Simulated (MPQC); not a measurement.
**A workflow on BHSF (SMILES F[B]S)**

We compute a single-point energy (UHF/STO-3G), then a single-point energy (UHF/3-21G), then a single-point energy (UHF/6-31G), then the energy (UHF/6-31G*), then a single-point energy (UHF/6-31G**), then a single-point energy (UHF/6-311G**) of BHSF. 

Program for the calculation: MPQC 2.3.1.

4 further runs of the same task are left out: 4 set aside as unsound or not needed.

## 1. The molecule

BHSF: 4 atoms, total charge 0, spin state doublet. SMILES: `F[B]S`. The coordinates come from a GFN2-xTB relaxation.

Bond lengths: F1–B2 1.313 Å, B2–S3 1.777 Å, S3–H4 1.334 Å. Angles: F1–B2–S3 119.8°, B2–S3–H4 99.3°.

## 2. The energy at UHF/STO-3G (run 1)

job.in reads:

```
% BFHS
molecule<Molecule>: (
    symmetry = c1
    unit = angstrom
    { atoms geometry } = {
        F  [ 0.760730    -0.506270     1.617160 ]
        B  [ 0.510810     0.215070     0.548970 ]
        S  [ -0.672630    -0.357000    -0.646230 ]
        H  [ -0.598920     0.648210    -1.519900 ]
    }
)
basis<GaussianBasisSet>: (
    name = "STO-3G"
    molecule = $:molecule
    basisdir = "."
    puream = yes
)
mpqc: (
    checkpoint = no
    savestate = no
    restart = no
    do_energy = yes
    do_gradient = no
    optimize = no
    mole<UHF>: (
        molecule = $:molecule
        basis = $:basis
        total_charge = 0
        multiplicity = 2
        memory = 1000000000
        print_evals = yes
        print_npa = yes
        maxiter = 70
        value_accuracy = 1e-08
        guess_wavefunction<UHF>: (
            molecule = $:molecule
            total_charge = 0
            multiplicity = 2
            memory = 1000000000
            value_accuracy = 1e-3
            basis<GaussianBasisSet>: (
                name = "STO-2G"
                molecule = $:molecule
            )
        )
    )
)
```

The basis set STO-3G is read from a file made from the Basis Set Exchange's data (not shown).

On the command line:

```
$ mpqc job.in > job.out
```

Standard output:

```text
MPQC: Massively Parallel Quantum Chemistry
[...]
      USCF::init: total charge = 0
[...]
      iter     1 energy = -500.6647396689 delta = 5.16690e-01
[...]
  <S^2>      = 0.754209
  total scf energy = -516.1713214699
Value of the MolecularEnergy: -516.1713214699
[...]
      symmetry = c1
[...]
      nbasis = 20
[...]
    nalpha = 16
    nbeta = 15
[...]
```

It took 0.57 s on 1 thread of Intel Xeon at 2.50GHz (Skylake/Cascade Lake), shared host.

## 3. A single-point energy at UHF/3-21G (run 2)

job.in: that of step 2 with these lines changed.

```diff
@@ -12,3 +12,3 @@
 basis<GaussianBasisSet>: (
-    name = "STO-3G"
+    name = "3-21G"
     molecule = $:molecule
```

The basis set 3-21G is read from a file made from the Basis Set Exchange's data (not shown).

On the command line:

```
$ mpqc job.in > job.out
```

Standard output:

```text
MPQC: Massively Parallel Quantum Chemistry
                                   Version 2.3.1

  Using IntegralV3 by default for molecular integrals evaluation

      USCF::init: total charge = 0

      alpha = [ 16 ]
      beta  = [ 15 ]

  USCF::init: total charge = 0

  alpha = [ 16 ]
  beta  = [ 15 ]

  Molecular formula HBFS

  MPQC options:
    matrixkit     = <ReplSCMatrixKit>
    restart       = no
    checkpoint    = no
    savestate     = no
    do_energy     = yes
    do_gradient   = no
    optimize      = no
    write_pdb     = no
    print_mole    = yes
    print_timings = yes

  SCF::compute: energy accuracy = 1.0000000e-08

  nuclear repulsion energy =   79.1407278277

  Projecting guess wavefunction into the present basis set

[... 13 lines left out ...]
      iter     3 energy = -501.5816897130 delta = 3.89186e-02
[... 8 lines left out ...]
      total scf energy = -501.6004507671
[... 20 lines left out ...]
  iter     5 energy = -519.4722751652 delta = 2.50255e-03
[... 4 lines left out ...]
  iter    10 energy = -519.4718020754 delta = 1.22098e-03
[... 5 lines left out ...]
  iter    65 energy = -519.4707900179 delta = 5.61233e-07
[... 4 lines left out ...]
  iter    70 energy = -519.4707900373 delta = 1.46131e-06
[... 1 line left out ...]
  <S^2>exact = 0.750000
  <S^2>      = 0.813464

  total scf energy = -519.4707900373
ERROR: SC EXCEPTION RAISED:
terminate called after throwing an instance of 'sc::ToleranceExceeded'
```

Wall time 3.3 s (1 thread of Intel Xeon at 2.50GHz (Skylake/Cascade Lake), shared host).

The iterations ended before the threshold was met.

Runs 3 to 5 aren't shown in full; the table further down has their settings and results.

## 4. A single-point energy at UHF/6-311G(d,p) (run 6)

job.in: that of step 3 with these lines changed.

```diff
@@ -12,3 +12,3 @@
 basis<GaussianBasisSet>: (
-    name = "3-21G"
+    name = "6-311G**"
     molecule = $:molecule
```

The basis set 6-311G** is read from a file made from the Basis Set Exchange's data (not shown).

On the command line:

```
$ mpqc job.in > job.out
```

Standard output:

```text
MPQC: Massively Parallel Quantum Chemistry
                                   Version 2.3.1

  Using IntegralV3 by default for molecular integrals evaluation

      USCF::init: total charge = 0

      alpha = [ 16 ]
      beta  = [ 15 ]

  USCF::init: total charge = 0

  alpha = [ 16 ]
  beta  = [ 15 ]

  Molecular formula HBFS

  MPQC options:
    matrixkit     = <ReplSCMatrixKit>
    restart       = no
    checkpoint    = no
    savestate     = no
    do_energy     = yes
    do_gradient   = no
    optimize      = no
    write_pdb     = no
    print_mole    = yes
    print_timings = yes

  SCF::compute: energy accuracy = 1.0000000e-08

  nuclear repulsion energy =   79.1407278277

  Projecting guess wavefunction into the present basis set

[... 13 lines left out ...]
      iter     3 energy = -501.5816897130 delta = 3.89186e-02
[... 3 lines left out ...]
      iter     7 energy = -501.6004507671 delta = 1.66756e-03
[... 23 lines left out ...]
  iter     3 energy = -522.1552009231 delta = 8.47969e-03
[... 3 lines left out ...]
  iter     7 energy = -522.1698046764 delta = 8.47913e-04
[... 4 lines left out ...]
  iter    60 energy = -522.1698030612 delta = 6.76829e-04
[... 3 lines left out ...]
  iter    64 energy = -522.1690108521 delta = 3.71237e-04
[... 3 lines left out ...]
  iter    68 energy = -522.1655757027 delta = 4.85390e-04
  iter    69 energy = -522.1655548837 delta = 2.65363e-04
```

Wall time 73 s (1 thread of Intel Xeon at 2.50GHz (Skylake/Cascade Lake), shared host).

Time ran out before the run finished.

## 5. All runs side by side

```
run                              level    energy (Eh)  wall time
  1                         UHF/STO-3G    -516.171321     0.57 s
  2                          UHF/3-21G  not converged      3.3 s
  3                          UHF/6-31G  not converged      4.8 s
  4   UHF/6-31G* (spherical functions)  not converged       17 s
  5  UHF/6-31G** (spherical functions)  not converged       21 s
  6                       UHF/6-311G**        timeout       73 s
```

## 6. Results

```
                       quantity          value
run 1, UHF/STO-3G: total energy  -516.17132 Eh
        run 1, UHF/STO-3G: ⟨S²⟩          0.754
```

What this shows: In run 1 the basis is minimal, so the values are rough. All runs together took 2 min, the longest 73 s. 5 of the 6 runs did not end normally.
